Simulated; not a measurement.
Input file:

```yaml
crystal:
  periodic: [false, false, false]
  atoms:
    - {symbol: Si, position_ang: [0.000000, -0.579230, 2.467607]}
    - {symbol: Al, position_ang: [0.000000, -0.362564, -4.664103]}
    - {symbol: H, position_ang: [0.000000, 0.941793, 2.196496]}
basis:
  gaussian: {orbitals: def2-mTZVP, point_charges: [{charge: 1.00, position_ang: [4.142, 0.553, -0.932]}]}
magnetization: {spin_polarized: false}
correlation: {method: ccsdt_q, electrons: outside_noble_gas}
```

```sh
$ dft run in.yaml --threads 1 --pin off --events-out ev --progress --plain --max-ram 2393MiB
```

(1) Roughly how long does this take on 1 thread of AMD EPYC 9R45, shared host, and how much host memory?

```
647 factors; integrals over basis functions are off by at most 9.5e-8 eV
mean field evaluation 1: about -14452.6778 eV, gradient 9.5e0 eV
mean field evaluation 2: about -14452.6780 eV, gradient 9.5e0 eV
mean field evaluation 4: about -14453.9687 eV, gradient 4.9e0 eV
mean field evaluation 8: about -14454.5645 eV, gradient 1.9e0 eV
mean field evaluation 16: about -14454.6233 eV, gradient 2.9e-6 eV
mean field evaluation 32: about -14454.6178 eV, gradient 6.6e-1 eV
mean field evaluation 64: about -14454.5878 eV, gradient 2.9e-1 eV
mean field evaluation 96: about -14454.3936 eV, gradient 2.9e-3 eV
mean field evaluation 128: about -14454.3929 eV, gradient 1.3e-1 eV
mean field evaluation 160: about -14452.9448 eV, gradient 1.5e-1 eV
...
cycle  78  -6.03656451 eV  change    1.0e-6 eV  update   2.3e-6
cycle  79  -6.03656239 eV  change    2.1e-6 eV  update   2.1e-6
cycle  80  -6.03655908 eV  change    3.3e-6 eV  update   2.0e-6
cycle  81  -6.03655680 eV  change    2.3e-6 eV  update   1.7e-6
cycle  82  -6.03655469 eV  change    2.1e-6 eV  update   1.7e-6
cycle  83  -6.03655456 eV  change    1.3e-7 eV  update   1.4e-6
cycle  84  -6.03655508 eV  change   -5.2e-7 eV  update   7.6e-7
cycle  85  -6.03655565 eV  change   -5.7e-7 eV  update   7.3e-7
cycle  86  -6.03655589 eV  change   -2.4e-7 eV  update   4.2e-7
cycle  87  -6.03655607 eV  change   -1.7e-7 eV  update   3.0e-7
perturbative correction -0.01988369 eV, -0.0007307123 hartree
WARN: these amplitudes may be one of several solutions (largest doubles amplitude 1.08, level shift 5.81 eV)
Total energy: -14460.67978124 eV, -531.4201801598 hartree
```

Answers

(1) 18 s wall and 0.28 GiB.
